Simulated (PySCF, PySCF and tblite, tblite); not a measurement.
# C4H9NO: a path driven as ring inversion, and NMR exchange, part 2 of 2

PySCF and tblite. Atoms count from 0.

## (15) Shieldings, end: PBE0/pcSseg-1

Job settings and geometry (Å):

```
{"job": {"kind": "nmr", "xc": "PBE0", "basis": "pcSseg-1", "pop": false}, "charge": 0, "multiplicity": 1}
C     -1.211553    -0.069129     0.501778
C     -0.543944     1.089526    -0.237327
N      0.854277     1.104343     0.155730
C      1.499675    -0.141360    -0.197130
O      0.926595    -1.213477     0.489055
C     -0.444969    -1.351734     0.180946
H     -2.256062    -0.168017     0.206840
H     -1.153179     0.119274     1.573652
H     -0.997516     2.041896     0.044305
H     -0.668565     0.948894    -1.327836
H      1.348142     1.886463    -0.258075
H      1.444747    -0.337936    -1.296191
H      2.547300    -0.104396     0.110887
H     -0.802264    -2.192254     0.778159
H     -0.560527    -1.594837    -0.888775
```

What it wrote:

```text
coarse grid: 12072 points
cycle   1  E = -287.3180159628  dE =  8.175e-01  |g| = 5.864e-01  |ddm| = 3.314e+00
cycle   2  E = -287.2603301662  dE =  5.769e-02  |g| = 8.226e-01  |ddm| = 1.213e+00
cycle   3  E = -287.3852775148  dE = -1.249e-01  |g| = 7.634e-02  |ddm| = 7.748e-01
cycle   4  E = -287.3861145303  dE = -8.370e-04  |g| = 3.418e-02  |ddm| = 7.160e-02
cycle   5  E = -287.3863562794  dE = -2.417e-04  |g| = 8.047e-03  |ddm| = 3.177e-02
cycle   6  E = -287.3863681831  dE = -1.190e-05  |g| = 2.167e-03  |ddm| = 7.554e-03
cycle   7  E = -287.3863691619  dE = -9.789e-07  |g| = 4.097e-04  |ddm| = 1.932e-03
final grid: 115384 points
cycle   8  E = -287.4325624033  dE = -4.249e-05  |g| = 1.157e-02  |ddm| = 3.251e-02
cycle   9  E = -287.4325367571  dE =  2.565e-05  |g| = 1.664e-02  |ddm| = 1.871e-02
cycle  10  E = -287.4325888637  dE = -5.211e-05  |g| = 1.223e-03  |ddm| = 1.128e-02
cycle  11  E = -287.4325891727  dE = -3.090e-07  |g| = 2.913e-04  |ddm| = 1.293e-03
cycle  12  E = -287.4325891899  dE = -1.718e-08  |g| = 4.907e-05  |ddm| = 2.848e-04
cycle  13  E = -287.4325891903  dE = -4.749e-10  |g| = 1.395e-05  |ddm| = 5.691e-05
converged SCF energy = -287.4325891903

GIAO shielding tensors (ppm)
atom      isotropic    diamagn.    paramagn.     s11        s22        s33       span
  0 C      156.449     247.619     -91.170    148.055    154.096    167.196     19.141
  1 C      137.350     246.171    -108.821    118.082    139.412    154.557     36.476
  2 N      201.230     320.152    -118.923    170.553    194.912    238.224     67.671
  3 C      101.622     242.071    -140.449     80.848     99.414    124.605     43.757
  4 O      270.416     394.746    -124.330    204.052    280.620    326.577    122.526
  5 C      115.221     244.499    -129.279     91.734    101.835    152.093     60.359
  6 H       30.688      29.859       0.829     26.984     27.781     37.299     10.316
  7 H       29.685      29.864      -0.179     26.423     27.566     35.064      8.641
  8 H       28.501      29.470      -0.969     24.450     26.686     34.367      9.917
  9 H       28.962      30.543      -1.581     24.816     27.858     34.213      9.397
 10 H       31.171      31.772      -0.601     23.614     28.651     41.250     17.635
 11 H       27.227      29.365      -2.138     21.991     27.482     32.206     10.215
 12 H       26.915      27.936      -1.021     22.911     25.771     32.063      9.152
 13 H       27.554      28.610      -1.056     23.319     26.595     32.747      9.429
 14 H       28.282      29.762      -1.480     23.893     27.813     33.139      9.246
```

Wall time 12 s (1 thread of Intel Xeon Platinum 8488C, shared host); peak memory 0.77 GiB.

Key values: HOMO -6.64 eV, LUMO 1.46 eV; dipole 2.12 D.

## (16) Single-point energy, saddle of leg 1: PBE0/pcSseg-1

Job settings and geometry (Å):

```
{"job": {"kind": "sp", "xc": "PBE0", "basis": "pcSseg-1", "pop": false}, "charge": 0, "multiplicity": 1}
C     -1.178265     0.063725     0.365789
C     -0.296331     1.281113    -0.015364
N      0.959457     0.947552    -0.664491
C      1.537625    -0.206512    -0.037096
O      0.806477    -1.382086    -0.294315
C     -0.569713    -1.324461     0.053642
H     -2.135342     0.130048    -0.151820
H     -1.387749     0.115570     1.434402
H     -0.032535     1.829702     0.895658
H     -0.846127     1.963383    -0.664846
H      0.812183     0.742150    -1.648906
H      2.534256    -0.395817    -0.443937
H      1.613331    -0.008101     1.043167
H     -0.720681    -1.980310     0.922861
H     -1.096587    -1.775957    -0.794745
```

What it wrote:

```text
coarse grid: 12072 points
cycle   1  E = -287.3084684428  dE =  7.717e-01  |g| = 5.829e-01  |ddm| = 3.304e+00
cycle   2  E = -287.2631865466  dE =  4.528e-02  |g| = 7.861e-01  |ddm| = 1.066e+00
cycle   3  E = -287.3726770214  dE = -1.095e-01  |g| = 8.902e-02  |ddm| = 6.470e-01
cycle   4  E = -287.3739526795  dE = -1.276e-03  |g| = 3.420e-02  |ddm| = 8.077e-02
cycle   5  E = -287.3741849300  dE = -2.323e-04  |g| = 8.411e-03  |ddm| = 3.023e-02
cycle   6  E = -287.3741980623  dE = -1.313e-05  |g| = 2.026e-03  |ddm| = 7.541e-03
cycle   7  E = -287.3741989520  dE = -8.897e-07  |g| = 3.385e-04  |ddm| = 1.802e-03
final grid: 115384 points
cycle   8  E = -287.4200701056  dE = -2.573e-05  |g| = 1.198e-02  |ddm| = 2.528e-02
cycle   9  E = -287.4200410123  dE =  2.909e-05  |g| = 1.747e-02  |ddm| = 1.855e-02
cycle  10  E = -287.4200983422  dE = -5.733e-05  |g| = 1.369e-03  |ddm| = 1.129e-02
cycle  11  E = -287.4200987386  dE = -3.964e-07  |g| = 2.135e-04  |ddm| = 1.264e-03
cycle  12  E = -287.4200987474  dE = -8.830e-09  |g| = 4.264e-05  |ddm| = 1.999e-04
cycle  13  E = -287.4200987477  dE = -3.039e-10  |g| = 2.166e-05  |ddm| = 5.735e-05
converged SCF energy = -287.4200987477
```

Run time: 6 s. Hardware: 1 thread of Intel Xeon Platinum 8488C, shared host; peak memory 0.58 GiB.

In short: HOMO -6.51 eV, LUMO 1.09 eV; dipole 1.64 D.

**Single-point energy, minimum 1: PBE0/pcSseg-1**

Job settings and geometry (Å):

```
{"job": {"kind": "sp", "xc": "PBE0", "basis": "pcSseg-1", "pop": false}, "charge": 0, "multiplicity": 1}
C     -1.100966     0.039385     0.541710
C     -0.382345     1.236532    -0.113281
N      0.906203     0.856789    -0.687709
C      1.525430    -0.180075     0.078184
O      0.810119    -1.414629     0.089286
C     -0.584077    -1.251663    -0.091655
H     -2.179790     0.108595     0.406999
H     -0.889995     0.009675     1.611747
H     -0.191512     2.013105     0.635135
H     -0.993829     1.672575    -0.904438
H      0.794538     0.547590    -1.647696
H      2.514034    -0.409554    -0.330179
H      1.642311     0.186062     1.109732
H     -1.049511    -2.129924     0.362536
H     -0.824812    -1.255174    -1.167866
```

What it wrote:

```text
coarse grid: 12072 points
cycle   1  E = -287.3146226385  dE =  7.865e-01  |g| = 5.881e-01  |ddm| = 3.301e+00
cycle   2  E = -287.2653819657  dE =  4.924e-02  |g| = 8.030e-01  |ddm| = 1.120e+00
cycle   3  E = -287.3805469414  dE = -1.152e-01  |g| = 8.881e-02  |ddm| = 6.943e-01
cycle   4  E = -287.3818058514  dE = -1.259e-03  |g| = 3.502e-02  |ddm| = 8.185e-02
cycle   5  E = -287.3820502763  dE = -2.444e-04  |g| = 8.512e-03  |ddm| = 3.116e-02
cycle   6  E = -287.3820637637  dE = -1.349e-05  |g| = 2.035e-03  |ddm| = 7.674e-03
cycle   7  E = -287.3820646570  dE = -8.934e-07  |g| = 3.563e-04  |ddm| = 1.854e-03
final grid: 115384 points
cycle   8  E = -287.4272003341  dE = -2.697e-05  |g| = 1.256e-02  |ddm| = 2.737e-02
cycle   9  E = -287.4271661619  dE =  3.417e-05  |g| = 1.865e-02  |ddm| = 1.967e-02
cycle  10  E = -287.4272309615  dE = -6.480e-05  |g| = 1.336e-03  |ddm| = 1.216e-02
cycle  11  E = -287.4272313420  dE = -3.805e-07  |g| = 2.306e-04  |ddm| = 1.260e-03
cycle  12  E = -287.4272313525  dE = -1.047e-08  |g| = 4.202e-05  |ddm| = 2.177e-04
cycle  13  E = -287.4272313528  dE = -2.851e-10  |g| = 2.131e-05  |ddm| = 5.218e-05
converged SCF energy = -287.4272313528
```

It took 6.2 s on 1 thread of Intel Xeon Platinum 8488C, shared host; peak memory 0.58 GiB.

This run: HOMO -6.70 eV, LUMO 1.16 eV; dipole 1.71 D.

Single-point energy, minimum 2: PBE0/pcSseg-1:

Job settings and geometry (Å):

```
{"job": {"kind": "sp", "xc": "PBE0", "basis": "pcSseg-1", "pop": false}, "charge": 0, "multiplicity": 1}
C     -1.298240     0.048762     0.276177
C     -0.333474     1.239820     0.103887
N      0.810186     0.882807    -0.718203
C      1.581756    -0.149968    -0.078111
O      0.817193    -1.096914     0.658461
C     -0.484276    -1.252043     0.142590
H     -2.077526     0.064493    -0.487330
H     -1.774197     0.097117     1.254899
H      0.060837     1.545877     1.076039
H     -0.837786     2.094147    -0.350438
H      0.481546     0.576503    -1.629170
H      2.186627    -0.667240    -0.838020
H      2.253210     0.310901     0.657608
H     -0.936014    -2.062941     0.716010
H     -0.435748    -1.563865    -0.913372
```

What it wrote:

```text
coarse grid: 12072 points
cycle   1  E = -287.3141618196  dE =  7.868e-01  |g| = 5.860e-01  |ddm| = 3.318e+00
cycle   2  E = -287.2627943445  dE =  5.137e-02  |g| = 8.058e-01  |ddm| = 1.151e+00
cycle   3  E = -287.3798259334  dE = -1.170e-01  |g| = 8.911e-02  |ddm| = 7.256e-01
cycle   4  E = -287.3810746075  dE = -1.249e-03  |g| = 3.549e-02  |ddm| = 8.348e-02
cycle   5  E = -287.3813248846  dE = -2.503e-04  |g| = 8.479e-03  |ddm| = 3.141e-02
cycle   6  E = -287.3813381696  dE = -1.328e-05  |g| = 2.082e-03  |ddm| = 7.602e-03
cycle   7  E = -287.3813391108  dE = -9.412e-07  |g| = 3.797e-04  |ddm| = 1.933e-03
final grid: 115384 points
cycle   8  E = -287.4275167164  dE = -3.185e-05  |g| = 1.196e-02  |ddm| = 2.866e-02
cycle   9  E = -287.4274883949  dE =  2.832e-05  |g| = 1.734e-02  |ddm| = 1.907e-02
cycle  10  E = -287.4275449981  dE = -5.660e-05  |g| = 1.415e-03  |ddm| = 1.159e-02
cycle  11  E = -287.4275454211  dE = -4.230e-07  |g| = 2.359e-04  |ddm| = 1.386e-03
cycle  12  E = -287.4275454320  dE = -1.097e-08  |g| = 4.086e-05  |ddm| = 2.265e-04
cycle  13  E = -287.4275454323  dE = -2.979e-10  |g| = 1.660e-05  |ddm| = 4.797e-05
converged SCF energy = -287.4275454323
```

It took 6.1 s on 1 thread of Intel Xeon Platinum 8488C, shared host; peak memory 0.57 GiB.

This run: HOMO -6.66 eV, LUMO 1.18 eV; dipole 1.76 D.

## (17) Single-point energy, saddle of leg 3: PBE0/pcSseg-1

Job settings and geometry (Å):

```
{"job": {"kind": "sp", "xc": "PBE0", "basis": "pcSseg-1", "pop": false}, "charge": 0, "multiplicity": 1}
C     -1.163390    -0.148511    -0.087662
C     -0.466246     1.173037     0.236853
N      0.977017     1.081300     0.007269
C      1.410077    -0.209496    -0.482928
O      0.997228    -1.237039     0.363086
C     -0.408080    -1.287332     0.589595
H     -1.189060    -0.304891    -1.168109
H     -2.191360    -0.128057     0.273423
H     -0.615867     1.401497     1.300229
H     -0.912544     1.984241    -0.348152
H      1.314138     1.815172    -0.601521
H      1.076621    -0.411831    -1.527584
H      2.504177    -0.234224    -0.463943
H     -0.557251    -1.234319     1.675019
H     -0.775459    -2.259547     0.234425
```

What it wrote:

```text
coarse grid: 12072 points
cycle   1  E = -287.3051872613  dE =  8.005e-01  |g| = 5.896e-01  |ddm| = 3.308e+00
cycle   2  E = -287.2525014131  dE =  5.269e-02  |g| = 8.118e-01  |ddm| = 1.137e+00
cycle   3  E = -287.3724851440  dE = -1.200e-01  |g| = 7.704e-02  |ddm| = 7.016e-01
cycle   4  E = -287.3733654426  dE = -8.803e-04  |g| = 3.246e-02  |ddm| = 6.806e-02
cycle   5  E = -287.3735779077  dE = -2.125e-04  |g| = 8.296e-03  |ddm| = 2.962e-02
cycle   6  E = -287.3735907693  dE = -1.286e-05  |g| = 1.931e-03  |ddm| = 7.182e-03
cycle   7  E = -287.3735915479  dE = -7.785e-07  |g| = 4.137e-04  |ddm| = 1.663e-03
final grid: 115384 points
cycle   8  E = -287.4193567172  dE = -3.147e-05  |g| = 1.185e-02  |ddm| = 2.649e-02
cycle   9  E = -287.4193301447  dE =  2.657e-05  |g| = 1.698e-02  |ddm| = 1.834e-02
cycle  10  E = -287.4193843606  dE = -5.422e-05  |g| = 1.184e-03  |ddm| = 1.094e-02
cycle  11  E = -287.4193846521  dE = -2.915e-07  |g| = 2.505e-04  |ddm| = 1.150e-03
cycle  12  E = -287.4193846645  dE = -1.247e-08  |g| = 3.897e-05  |ddm| = 2.280e-04
cycle  13  E = -287.4193846648  dE = -2.894e-10  |g| = 1.241e-05  |ddm| = 4.190e-05
converged SCF energy = -287.4193846648
```

Run time: 6 s. Hardware: 1 thread of Intel Xeon Platinum 8488C, shared host; peak memory 0.57 GiB.

In short: HOMO -6.17 eV, LUMO 1.21 eV; dipole 2.49 D.

**Single-point energy, minimum 3: PBE0/pcSseg-1**

Job settings and geometry (Å):

```
{"job": {"kind": "sp", "xc": "PBE0", "basis": "pcSseg-1", "pop": false}, "charge": 0, "multiplicity": 1}
C     -1.247792    -0.188613    -0.024483
C     -0.501110     1.151708     0.073277
N      0.912069     0.876983     0.292733
C      1.390533    -0.174140    -0.565348
O      0.842031    -1.416232    -0.184091
C     -0.356641    -1.283644     0.556948
H     -1.459947    -0.430906    -1.067325
H     -2.191927    -0.149334     0.516770
H     -0.854345     1.732101     0.929697
H     -0.675936     1.744043    -0.840689
H      1.470679     1.714991     0.193298
H      1.145901     0.008827    -1.637455
H      2.478531    -0.260469    -0.468948
H     -0.123546    -1.046723     1.604068
H     -0.839862    -2.261627     0.507498
```

What it wrote:

```text
coarse grid: 12072 points
cycle   1  E = -287.3099536398  dE =  8.079e-01  |g| = 5.877e-01  |ddm| = 3.317e+00
cycle   2  E = -287.2563154254  dE =  5.364e-02  |g| = 8.142e-01  |ddm| = 1.120e+00
cycle   3  E = -287.3769667594  dE = -1.207e-01  |g| = 7.363e-02  |ddm| = 6.975e-01
cycle   4  E = -287.3777422818  dE = -7.755e-04  |g| = 3.356e-02  |ddm| = 6.751e-02
cycle   5  E = -287.3779753325  dE = -2.331e-04  |g| = 7.910e-03  |ddm| = 3.081e-02
cycle   6  E = -287.3779869402  dE = -1.161e-05  |g| = 2.039e-03  |ddm| = 7.231e-03
cycle   7  E = -287.3779878041  dE = -8.638e-07  |g| = 3.913e-04  |ddm| = 1.755e-03
final grid: 115384 points
cycle   8  E = -287.4227240957  dE = -2.946e-05  |g| = 1.170e-02  |ddm| = 2.635e-02
cycle   9  E = -287.4226962754  dE =  2.782e-05  |g| = 1.705e-02  |ddm| = 1.804e-02
cycle  10  E = -287.4227507173  dE = -5.444e-05  |g| = 1.113e-03  |ddm| = 1.093e-02
cycle  11  E = -287.4227509798  dE = -2.626e-07  |g| = 2.238e-04  |ddm| = 1.100e-03
cycle  12  E = -287.4227509897  dE = -9.892e-09  |g| = 3.513e-05  |ddm| = 1.961e-04
cycle  13  E = -287.4227509900  dE = -2.303e-10  |g| = 1.223e-05  |ddm| = 3.966e-05
converged SCF energy = -287.4227509900
```

Run time: 6.1 s. Hardware: 1 thread of Intel Xeon Platinum 8488C, shared host; peak memory 0.58 GiB.

This run: HOMO -6.37 eV, LUMO 1.25 eV; dipole 2.15 D.

## (18) Barriers, rates and exchange

Job settings and geometry (Å):

```
{"job": {"smiles": "C1CNCOC1", "charge": 0, "mult": 1, "motion": "ring", "what": "6-membered ring", "atoms": [0, 1, 2, 3, 4, 5], "ring": [0, 1, 2, 3, 4, 5], "study": "path", "level": {"kind": "nmr", "xc": "PBE0", "basis": "pcSseg-1"}, "fields": [300, 400, 700], "first": 0, "seed": 658, "kind": "path"}, "charge": 0, "multiplicity": 1}
C     -1.272737     0.072505     0.026904
C     -0.274069     1.223259     0.204668
N      0.944711     0.996481    -0.558774
C      1.503008    -0.291872    -0.246721
O      0.618829    -1.372728    -0.465281
C     -0.545981    -1.242815     0.322437
H     -1.632561     0.058086    -1.004436
H     -2.125171     0.187949     0.695928
H      0.013646     1.302709     1.258274
H     -0.709319     2.174565    -0.107272
H      0.734379     1.041048    -1.552020
H      2.372468    -0.480092    -0.879656
H      1.813355    -0.273826     0.811358
H     -0.275142    -1.280806     1.390032
H     -1.169828    -2.106474     0.082646
```

What it wrote:

```text
stationary points (kcal/mol above the start)
  n  kind          group   xTB      DFT    lowest mode
  0  minimum      C1       0.00     0.00     243.0
  1  saddle       C1       9.11    11.27    -214.0
  2  intermediate C1       5.50     6.67     106.3
  3  intermediate C1       5.87     6.51      82.3
  4  saddle       C1       9.78    11.68    -110.9
  5  intermediate C1       8.10     9.55      93.4
  6  saddle       C1      12.81    14.34    -230.5
  7  minimum      C1       3.64     3.40     239.3

GFN2-xTB energies: T/K, barrier G, reaction G (kcal/mol), k forward, k back (1/s)
 150.00    11.94     3.22   1.27e-05      0.622
 200.00    11.90     3.21      0.411   1.33e+03
 250.00    11.89     3.20        208   1.31e+05
 298.15    11.90     3.19   1.15e+04   2.52e+06
 350.00    11.94     3.18   2.48e+05    2.4e+07
 400.00    12.00     3.17   2.21e+06    1.2e+08
 500.00    12.16     3.15   4.55e+07   1.08e+09

PBE0/pcSseg-1 + D3(BJ) energies: T/K, barrier G, reaction G (kcal/mol), k forward, k back (1/s)
 150.00    13.47     2.98   7.48e-08    0.00162
 200.00    13.43     2.97    0.00871       15.3
 250.00    13.42     2.96       9.48   3.67e+03
 298.15    13.44     2.95        855   1.24e+05
 350.00    13.47     2.94   2.67e+04   1.83e+06
 400.00    13.53     2.93    3.1e+05   1.24e+07
 500.00    13.70     2.91    9.2e+06   1.72e+08
```

Barriers by level (kcal/mol; entropies in cal/(mol K)). Zero-point and thermal terms come from xTB in every row. ΔG‡ leaves symmetry out; the rate counts one path and all 3 saddles; effective ΔG‡, where given, is the barrier that would give that rate by Eyring's equation alone:

| level | ΔE‡ | with zero-point | ΔH‡ | ΔS‡ | ΔG‡ (298 K) | ΔE of reaction | k at 298 K (1/s) | effective ΔG‡ |
| --- | --- | --- | --- | --- | --- | --- | --- | --- |
| GFN2-xTB | 12.81 | 12.10 | 12.03 | 0.4 | 11.90 | 3.64 | 1.2e+04 | 11.91 |
| PBE0/pcSseg-1 + D3(BJ) | 14.34 | 13.63 | 13.56 | 0.4 | 13.44 | 3.40 | 8.6e+02 | 13.45 |

Sites that the driver pairs across this motion, and where their lines would merge (no couplings; faster rotations, inversion at nitrogen or exchange between molecules can average them sooner):

| nucleus | sites: shielding (ppm) | proton frequency (MHz) | spread (Hz) | coalescence (K) | lines at 298 K |
| --- | --- | --- | --- | --- | --- |
| ¹⁷O | O4: 262.1; O4 (end): 270.4 | 700 | 787 | not given | – |
| ¹H | H7: 30.72; H7 (end): 29.68 | 700 | 724 | not given | – |
| ¹H | H14: 27.46; H14 (end): 28.28 | 700 | 576 | not given | – |
| ¹H | H6: 30.08; H6 (end): 30.69 | 700 | 424 | not given | – |
| ¹H | H12: 27.42; H12 (end): 26.91 | 700 | 351 | not given | – |
| ¹³C | C0: 154.5; C0 (end): 156.4 | 700 | 337 | not given | – |
| ¹H | H9: 28.53; H9 (end): 28.96 | 700 | 302 | not given | – |
| ¹H | H10: 30.76; H10 (end): 31.17 | 700 | 287 | not given | – |

A dash: the driver gave no coalescence for this row (it judged the minor form too scarce).

Rows that set an atom against itself at the end compare its shielding in the two forms.

Lines of quadrupolar nuclei are broad, so their coalescence could hardly be seen.

## (19) Summary of results

What follows sums up all 2 parts.

| quantity | value |
| --- | --- |
| barrier (PBE0/pcSseg-1 + D3(BJ)) | ΔE‡ 14.3, ΔG‡(298 K) 13.4 kcal/mol |
| barrier (GFN2-xTB) | ΔE‡ 12.8 kcal/mol |
| rate at 298 K | 8.6e+02 s⁻¹ |
| end of the path | 3.4 kcal/mol from the start |

What this shows: DFT puts the top 14.3 kcal/mol above the start (xTB: 12.8); the rate from the DFT barrier is 8.6e+02 s⁻¹ at 298 K. An error of 1.4 kcal/mol changes that rate tenfold. It was not proven that each saddle links the two ends. Low legs of the path were not refined.
